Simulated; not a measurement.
C4H8O2 can be A, `CC1OCCO1`, or B, `CCC(=O)OC`.

Calculated with an electronic-structure code (gas phase, PBE0-D4/def2-TZVP geometries, no zero-point term in ΔE). CCSD(T)/CBS adds triple-zeta CCSD(T) − MP2 to the extrapolated MP2 energy (def2 sets, frozen cores). Functionals use def2-TZVPP. Each species was taken in one conformer, which may not be the lowest.

(1) Which isomer does CCSD(T)/CBS put lower? Give the gap. (Best estimate.)

(2) Give E(B) − E(A) in kcal/mol with B2PLYP, CCSD(T)/def2-TZVPP, LDA (SPW92), MP2/def2-TZVPP, HF/def2-TZVPP, r2SCAN-D4, CCSD/def2-TZVPP. (Best estimate.)

(3) Does the order hold for the free energy at 298.15 K (harmonic terms from PBE0-D4)? (Estimate.)

Largest T1 diagnostic: 0.013.

Answers

(1) The calculation gave: B, by 19.0 kcal/mol.

(2) The calculation gave: B2PLYP -22.3, CCSD(T)/def2-TZVPP -19.4, LDA (SPW92) -15.6, MP2/def2-TZVPP -19.9, HF/def2-TZVPP -22.1, r2SCAN-D4 -21.4, CCSD/def2-TZVPP -18.9. None reverses the order clearly.

(3) The calculation gave: Yes: G(B) − G(A) = -21.7 kcal/mol, for one conformer each. Modes under 60 cm⁻¹, often nearly free rotors, make the harmonic entropy too high.

In def2-TZVPP, CCSD(T) changes the Hartree–Fock value by +2.7 kcal/mol (the triples alone add −0.5 kcal/mol) and MP2 changes it by +2.2 kcal/mol. From r2SCAN to r2SCAN0 (25 % exact exchange), in def2-TZVPP and without D4, E(B) − E(A) moves by +2.3 kcal/mol.

Wall times of runs on species here (14 atoms): PBE0-D4/def2-TZVPP single point (2 runs), 3.4 to 6.5 s each on 2 threads, plus one NVIDIA H100 GPU for one of the runs; PBE0-D4/def2-TZVP vibrational analysis (2 runs), 93 s to 2.1 min each on one NVIDIA H100 GPU, with 2 threads. The processor was AMD EPYC 7R13 (where recorded). Some hosts and some GPUs were shared, and the program was a development build.
